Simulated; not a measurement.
Input file for the program: U-CCSD(T)/cc-pVTZ on H2O2 (SMILES OO), a point of a bond scan (R = 2.901 Å).

Input:
```yaml
crystal:
  periodic: [false, false, false]
  atoms:
    - {symbol: O, position_ang: [-0.61557604, -0.05788777, 0.38316321]}
    - {symbol: O, position_ang: [1.84682790, -0.05069431, -1.15038183]}
    - {symbol: H, position_ang: [-1.19250173, 0.44901154, -0.20607379]}
    - {symbol: H, position_ang: [2.42330456, 0.45201569, -0.55713000]}
basis:
  gaussian:
    orbitals: cc-pVTZ
correlation: {method: ccsd_t, electrons: outside_noble_gas}
scf: {omitted_lower_state_checks: [cluster_reference]}
magnetization: {spin_polarized: true, initial_magnetization: 0}
```

Output:

```
WARN dft: RAYON_NUM_THREADS=1 ignored (pool sized by the plan → 1); use --threads N
Functional definition: HF
these checks for a lower state are left out or cut short: cluster_reference
integrals: 0.12 GiB planned
523 factors; integrals over basis functions are off by at most 4.0e-4 eV
mean field: 0.14 GiB planned
mean field evaluation 1: about -4096.7010 eV, gradient 1.6e1 eV
mean field evaluation 2: about -4096.7010 eV, gradient 1.6e1 eV
mean field evaluation 4: about -4097.8419 eV, gradient 1.5e0 eV
mean field evaluation 8: about -4097.8636 eV, gradient 1.8e-3 eV
mean field evaluation 16: about -4097.8636 eV, gradient 4.9e-3 eV
mean field evaluation 32: about -4098.0311 eV, gradient 1.2e0 eV
mean field evaluation 64: about -4104.5172 eV, gradient 2.1e0 eV
mean field evaluation 96: about -4098.7285 eV, gradient 5.7e-2 eV
mean field evaluation 128: about -4098.5191 eV, gradient 2.3e-3 eV
mean field evaluation 160: about -4098.5304 eV, gradient 9.7e-1 eV
mean field evaluation 192: about -4104.5366 eV, gradient 1.0e-1 eV
mean field evaluation 224: about -4104.5192 eV, gradient 1.3e-1 eV
mean field evaluation 256: about -4097.8427 eV, gradient 1.5e0 eV
mean field -4104.56800514 eV, -150.8400920129 hartree, gradient 3.0e-8 eV, S^2 1.009191; 17 other end points of the search recorded, 0 dependent functions left out
2 core orbitals not correlated
reference -4104.56800514 eV, -150.8400920129 hartree; 7, 7 occupied and 79, 79 virtual orbitals, 523 factors
second order -10.88541026 eV of doubles, -0.00000000 eV of singles
coupled cluster: 0.46 GiB planned
cycle   1  -11.37902950 eV  change   -4.9e-1 eV  update   4.6e-2
cycle   2  -11.60115208 eV  change   -2.2e-1 eV  update   1.5e-2
cycle   3  -11.63143137 eV  change   -3.0e-2 eV  update   6.5e-3
cycle   4  -11.62990353 eV  change    1.5e-3 eV  update   2.5e-3
cycle   5  -11.63069722 eV  change   -7.9e-4 eV  update   1.3e-3
cycle   6  -11.63144457 eV  change   -7.5e-4 eV  update   5.6e-4
cycle   7  -11.63149722 eV  change   -5.3e-5 eV  update   3.6e-4
cycle   8  -11.63150264 eV  change   -5.4e-6 eV  update   2.7e-4
cycle   9  -11.63147634 eV  change    2.6e-5 eV  update   2.0e-4
cycle  10  -11.63143586 eV  change    4.0e-5 eV  update   1.3e-4
cycle  11  -11.63154737 eV  change   -1.1e-4 eV  update   8.1e-5
cycle  12  -11.63152541 eV  change    2.2e-5 eV  update   6.2e-5
cycle  13  -11.63153306 eV  change   -7.7e-6 eV  update   5.7e-5
cycle  14  -11.63153163 eV  change    1.4e-6 eV  update   5.5e-5
cycle  15  -11.63152223 eV  change    9.4e-6 eV  update   5.3e-5
cycle  16  -11.63152341 eV  change   -1.2e-6 eV  update   5.2e-5
cycle  17  -11.63152649 eV  change   -3.1e-6 eV  update   5.1e-5
cycle  18  -11.63152541 eV  change    1.1e-6 eV  update   5.0e-5
cycle  19  -11.63153480 eV  change   -9.4e-6 eV  update   4.7e-5
cycle  20  -11.63153134 eV  change    3.5e-6 eV  update   4.2e-5
cycle  21  -11.63152966 eV  change    1.7e-6 eV  update   3.7e-5
cycle  22  -11.63154170 eV  change   -1.2e-5 eV  update   2.8e-5
cycle  23  -11.63153987 eV  change    1.8e-6 eV  update   1.8e-5
cycle  24  -11.63153725 eV  change    2.6e-6 eV  update   1.2e-5
coupled cluster: 0.46 GiB planned
perturbative correction -0.28046956 eV, -0.0103070661 hartree
Total energy: -4116.48001195 eV, -151.2778501886 hartree
Checks for a lower state left out: cluster_reference
```

The calculation finished and met its thresholds. Its determinant has ⟨S²⟩ = 1.01, a mixture of spin states.

Cost: roughly 26 core-seconds.
